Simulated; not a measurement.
Molecular dynamics of H$_{8}$NPSi

Input file:

```yaml
crystal:
  periodic: [false, false, false]
  atoms:
    - { symbol: Si, position_ang: [-0.04649, -0.035115, 0.147498] }
    - { symbol: "N", position_ang: [0.106531, -0.065505, 2.031175] }
    - { symbol: H, position_ang: [-0.782549, -0.13389, 2.508174] }
    - { symbol: H, position_ang: [0.61008, 0.726309, 2.408199] }
    - { symbol: H, position_ang: [1.231333, 0.259689, -0.497787] }
    - { symbol: H, position_ang: [-0.838644, 1.233573, 0.097265] }
    - { symbol: H, position_ang: [-0.934959, -1.086917, -0.342878] }
    - { symbol: P, position_ang: [1.633075, -2.644369, 0.960329] }
    - { symbol: H, position_ang: [0.764092, -3.336364, 0.078867] }
    - { symbol: H, position_ang: [2.546149, -2.229043, -0.042064] }
    - { symbol: H, position_ang: [0.656283, -0.939567, 2.154224] }
basis:
  gaussian: { orbitals: def2-SVP }
hamiltonian:
  xc: hf
md:
  timestep: 0.5
  n_steps: 200
  ensemble: nve
  temperature: 300.0
  initial_velocities: maxwell_boltzmann
  seed: 5883
```

Launched with:

```bash
$ dft run input.yaml --threads 1 --pin off --max-ram 2048MiB --backend cpu --events-out ev --progress --plain --runs-dir out
```

It starts at the highest image of a converged band. Of that band: Neighbouring images differ by up to 2.1 eV, so the band resolves the path poorly. A vibrational analysis at the climbing image gives one clearly imaginary mode, 228i cm⁻¹: a first-order saddle point.

Output, in part (one step line in 4, the closing report, with atoms numbered from 0):

```
md step     0: t =     0.00 fs  T =   300.0 K  F+E_penalty+E_count = -18733.84240280 eV  E_kin = 0.349002 eV  conserved = -18733.49340080 eV  (32 SCF iters)
md step     4: t =     2.00 fs  T =   263.1 K  F+E_penalty+E_count = -18733.79852515 eV  E_kin = 0.306036 eV  conserved = -18733.49248944 eV  (25 SCF iters)
md step     8: t =     4.00 fs  T =   252.7 K  F+E_penalty+E_count = -18733.78698105 eV  E_kin = 0.293932 eV  conserved = -18733.49304941 eV  (25 SCF iters)
md step    12: t =     6.00 fs  T =   224.1 K  F+E_penalty+E_count = -18733.75326426 eV  E_kin = 0.260684 eV  conserved = -18733.49258061 eV  (25 SCF iters)
md step    16: t =     8.00 fs  T =   223.4 K  F+E_penalty+E_count = -18733.75288650 eV  E_kin = 0.259945 eV  conserved = -18733.49294164 eV  (26 SCF iters)
md step    20: t =    10.00 fs  T =   214.1 K  F+E_penalty+E_count = -18733.74172955 eV  E_kin = 0.249082 eV  conserved = -18733.49264749 eV  (26 SCF iters)
md step    24: t =    12.00 fs  T =   235.4 K  F+E_penalty+E_count = -18733.76670923 eV  E_kin = 0.273898 eV  conserved = -18733.49281093 eV  (33 SCF iters)
md step    28: t =    14.00 fs  T =   262.3 K  F+E_penalty+E_count = -18733.79814048 eV  E_kin = 0.305102 eV  conserved = -18733.49303866 eV  (26 SCF iters)
md step    32: t =    16.00 fs  T =   259.3 K  F+E_penalty+E_count = -18733.79420122 eV  E_kin = 0.301640 eV  conserved = -18733.49256155 eV  (25 SCF iters)
md step    36: t =    18.00 fs  T =   282.8 K  F+E_penalty+E_count = -18733.82216118 eV  E_kin = 0.329029 eV  conserved = -18733.49313203 eV  (26 SCF iters)
md step    40: t =    20.00 fs  T =   277.1 K  F+E_penalty+E_count = -18733.81485469 eV  E_kin = 0.322338 eV  conserved = -18733.49251711 eV  (24 SCF iters)
md step    44: t =    22.00 fs  T =   300.9 K  F+E_penalty+E_count = -18733.84317070 eV  E_kin = 0.350025 eV  conserved = -18733.49314540 eV  (32 SCF iters)
md step    48: t =    24.00 fs  T =   297.4 K  F+E_penalty+E_count = -18733.83833810 eV  E_kin = 0.345943 eV  conserved = -18733.49239559 eV  (24 SCF iters)
md step    52: t =    26.00 fs  T =   349.0 K  F+E_penalty+E_count = -18733.89915303 eV  E_kin = 0.406020 eV  conserved = -18733.49313312 eV  (26 SCF iters)
md step    56: t =    28.00 fs  T =   369.9 K  F+E_penalty+E_count = -18733.92296496 eV  E_kin = 0.430312 eV  conserved = -18733.49265337 eV  (25 SCF iters)
md step    60: t =    30.00 fs  T =   407.3 K  F+E_penalty+E_count = -18733.96690274 eV  E_kin = 0.473863 eV  conserved = -18733.49303941 eV  (25 SCF iters)
md step    64: t =    32.00 fs  T =   420.1 K  F+E_penalty+E_count = -18733.98160523 eV  E_kin = 0.488709 eV  conserved = -18733.49289585 eV  (24 SCF iters)
md step    68: t =    34.00 fs  T =   416.9 K  F+E_penalty+E_count = -18733.97777075 eV  E_kin = 0.485045 eV  conserved = -18733.49272567 eV  (25 SCF iters)
md step    72: t =    36.00 fs  T =   427.1 K  F+E_penalty+E_count = -18733.98971644 eV  E_kin = 0.496826 eV  conserved = -18733.49289086 eV  (25 SCF iters)
md step    76: t =    38.00 fs  T =   447.3 K  F+E_penalty+E_count = -18734.01292669 eV  E_kin = 0.520399 eV  conserved = -18733.49252815 eV  (32 SCF iters)
md step    80: t =    40.00 fs  T =   506.0 K  F+E_penalty+E_count = -18734.08186285 eV  E_kin = 0.588672 eV  conserved = -18733.49319121 eV  (32 SCF iters)
md step    84: t =    42.00 fs  T =   527.4 K  F+E_penalty+E_count = -18734.10599053 eV  E_kin = 0.613495 eV  conserved = -18733.49249515 eV  (25 SCF iters)
md step    88: t =    44.00 fs  T =   585.1 K  F+E_penalty+E_count = -18734.17395269 eV  E_kin = 0.680706 eV  conserved = -18733.49324634 eV  (26 SCF iters)
md step    92: t =    46.00 fs  T =   597.0 K  F+E_penalty+E_count = -18734.18715663 eV  E_kin = 0.694550 eV  conserved = -18733.49260697 eV  (24 SCF iters)
md step    96: t =    48.00 fs  T =   623.7 K  F+E_penalty+E_count = -18734.21883988 eV  E_kin = 0.725613 eV  conserved = -18733.49322651 eV  (32 SCF iters)
md step   100: t =    50.00 fs  T =   609.2 K  F+E_penalty+E_count = -18734.20126732 eV  E_kin = 0.708663 eV  conserved = -18733.49260445 eV  (33 SCF iters)
md step   104: t =    52.00 fs  T =   621.7 K  F+E_penalty+E_count = -18734.21624958 eV  E_kin = 0.723277 eV  conserved = -18733.49297290 eV  (24 SCF iters)
md step   108: t =    54.00 fs  T =   622.7 K  F+E_penalty+E_count = -18734.21729145 eV  E_kin = 0.724423 eV  conserved = -18733.49286895 eV  (24 SCF iters)
md step   112: t =    56.00 fs  T =   621.9 K  F+E_penalty+E_count = -18734.21641092 eV  E_kin = 0.723527 eV  conserved = -18733.49288356 eV  (24 SCF iters)
md step   116: t =    58.00 fs  T =   609.1 K  F+E_penalty+E_count = -18734.20181710 eV  E_kin = 0.708634 eV  conserved = -18733.49318338 eV  (32 SCF iters)
md step   120: t =    60.00 fs  T =   549.5 K  F+E_penalty+E_count = -18734.13194585 eV  E_kin = 0.639248 eV  conserved = -18733.49269806 eV  (24 SCF iters)
md step   124: t =    62.00 fs  T =   508.0 K  F+E_penalty+E_count = -18734.08405533 eV  E_kin = 0.591020 eV  conserved = -18733.49303573 eV  (24 SCF iters)
md step   128: t =    64.00 fs  T =   470.5 K  F+E_penalty+E_count = -18734.03966239 eV  E_kin = 0.547351 eV  conserved = -18733.49231130 eV  (24 SCF iters)
md step   132: t =    66.00 fs  T =   514.3 K  F+E_penalty+E_count = -18734.09145416 eV  E_kin = 0.598343 eV  conserved = -18733.49311077 eV  (30 SCF iters)
md step   136: t =    68.00 fs  T =   559.6 K  F+E_penalty+E_count = -18734.14329134 eV  E_kin = 0.650965 eV  conserved = -18733.49232592 eV  (24 SCF iters)
md step   140: t =    70.00 fs  T =   686.8 K  F+E_penalty+E_count = -18734.29199968 eV  E_kin = 0.798963 eV  conserved = -18733.49303707 eV  (29 SCF iters)
md step   144: t =    72.00 fs  T =   816.4 K  F+E_penalty+E_count = -18734.44240498 eV  E_kin = 0.949777 eV  conserved = -18733.49262793 eV  (30 SCF iters)
md step   148: t =    74.00 fs  T =   976.9 K  F+E_penalty+E_count = -18734.62964004 eV  E_kin = 1.136506 eV  conserved = -18733.49313381 eV  (29 SCF iters)
md step   152: t =    76.00 fs  T =  1119.3 K  F+E_penalty+E_count = -18734.79474380 eV  E_kin = 1.302089 eV  conserved = -18733.49265442 eV  (29 SCF iters)
md step   156: t =    78.00 fs  T =  1295.5 K  F+E_penalty+E_count = -18735.00012745 eV  E_kin = 1.507091 eV  conserved = -18733.49303640 eV  (29 SCF iters)
md step   160: t =    80.00 fs  T =  1458.0 K  F+E_penalty+E_count = -18735.18930631 eV  E_kin = 1.696172 eV  conserved = -18733.49313424 eV  (29 SCF iters)
md step   164: t =    82.00 fs  T =  1590.0 K  F+E_penalty+E_count = -18735.34260821 eV  E_kin = 1.849745 eV  conserved = -18733.49286353 eV  (29 SCF iters)
md step   168: t =    84.00 fs  T =  1716.2 K  F+E_penalty+E_count = -18735.48984309 eV  E_kin = 1.996548 eV  conserved = -18733.49329478 eV  (30 SCF iters)
md step   172: t =    86.00 fs  T =  1782.5 K  F+E_penalty+E_count = -18735.56666889 eV  E_kin = 2.073679 eV  conserved = -18733.49298971 eV  (32 SCF iters)
md step   176: t =    88.00 fs  T =  1811.9 K  F+E_penalty+E_count = -18735.60134265 eV  E_kin = 2.107862 eV  conserved = -18733.49348042 eV  (30 SCF iters)
md step   180: t =    90.00 fs  T =  1763.6 K  F+E_penalty+E_count = -18735.54438458 eV  E_kin = 2.051691 eV  conserved = -18733.49269337 eV  (29 SCF iters)
md step   184: t =    92.00 fs  T =  1728.5 K  F+E_penalty+E_count = -18735.50427697 eV  E_kin = 2.010852 eV  conserved = -18733.49342498 eV  (29 SCF iters)
md step   188: t =    94.00 fs  T =  1635.5 K  F+E_penalty+E_count = -18735.39524304 eV  E_kin = 1.902694 eV  conserved = -18733.49254893 eV  (29 SCF iters)
md step   192: t =    96.00 fs  T =  1579.1 K  F+E_penalty+E_count = -18735.33020622 eV  E_kin = 1.837080 eV  conserved = -18733.49312646 eV  (29 SCF iters)
md step   196: t =    98.00 fs  T =  1509.0 K  F+E_penalty+E_count = -18735.24804497 eV  E_kin = 1.755449 eV  conserved = -18733.49259552 eV  (29 SCF iters)
md step   200: t =   100.00 fs  T =  1479.5 K  F+E_penalty+E_count = -18735.21419867 eV  E_kin = 1.721141 eV  conserved = -18733.49305764 eV  (32 SCF iters)
Total energy: -18735.21419867 eV, -688.5064226167 hartree
Atom 0 at     0.342492    -0.393100    -0.437641 Å, force     1.406130    -1.071749     1.754178 eV/Å
Atom 1 at    -0.121629    -0.183737     3.162437 Å, force    -0.188445     0.483297    -1.082755 eV/Å
Atom 2 at    -0.045152    -0.377986     4.133165 Å, force    -0.179111    -0.134785     0.564810 eV/Å
Atom 3 at    -1.094584    -0.132443     2.881101 Å, force     0.360851    -0.084619     0.432141 eV/Å
Atom 4 at     0.677465    -0.345568    -1.892637 Å, force    -0.357699    -0.197090     0.270636 eV/Å
Atom 5 at     1.144306     0.637810     0.265063 Å, force    -0.186688     0.375751    -0.339522 eV/Å
Atom 6 at    -1.080855    -0.151998    -0.053026 Å, force     0.166259    -0.266832    -0.455362 eV/Å
Atom 7 at     1.438847    -2.262150     0.865406 Å, force    -0.954643     0.772635    -1.283397 eV/Å
Atom 8 at     0.298731    -2.648995     1.601566 Å, force     0.053189    -0.003261    -0.093590 eV/Å
Atom 9 at     1.379194    -3.345392    -0.069718 Å, force    -0.085023     0.321613     0.142143 eV/Å
Atom 10 at     0.273524     0.730707     2.998632 Å, force    -0.034822    -0.194959     0.090717 eV/Å
Dipole moment:    -0.422064     0.261106     0.119898 e Å
```

The run went to its last step. The conserved energy stayed within 0.1 meV per atom of its start (net change 0.031 meV per atom), so the integration is sound. The kinetic energy rose, since the run started high on the potential surface and went downhill. It ends in pieces (H3N + H5PSi), so much of that is their flight and rotation, not heat. A run of 0.1 ps of so small a system gives no equilibrium averages. The orbitals stay closed-shell, which can raise the energy where a bond breaks towards radicals; this wasn't checked here.

Between its relaxed ends the band would form Si1–P8, N2–H11 and break Si1–N2, P8–H11. These pairs go: Si1–P8 3.21 → 2.53 Å, N2–H11 1.04 → 1.01 Å, Si1–N2 1.89 → 3.64 Å, P8–H11 2.30 → 3.86 Å. In the last frame they stand as after the step (other bonds may differ from the relaxed reactants and products). It ends as H3N + H5PSi. Pairs count as bonded within 1.25 times the sum of covalent radii (0.12 Å more for H–H).

Last frame:

```xyz
11
Properties=species:S:1:pos:R:3
Si 0.343 -0.393 -0.438
N -0.122 -0.184 3.162
H -0.045 -0.378 4.133
H -1.095 -0.132 2.881
H 0.677 -0.346 -1.893
H 1.144 0.638 0.265
H -1.081 -0.152 -0.053
P 1.439 -2.262 0.865
H 0.299 -2.649 1.602
H 1.379 -3.345 -0.070
H 0.274 0.731 2.999
```

Time of the run: 4.3 min on 1 thread of Arm Neoverse V2, on a shared host, peak memory 0.15 GiB.
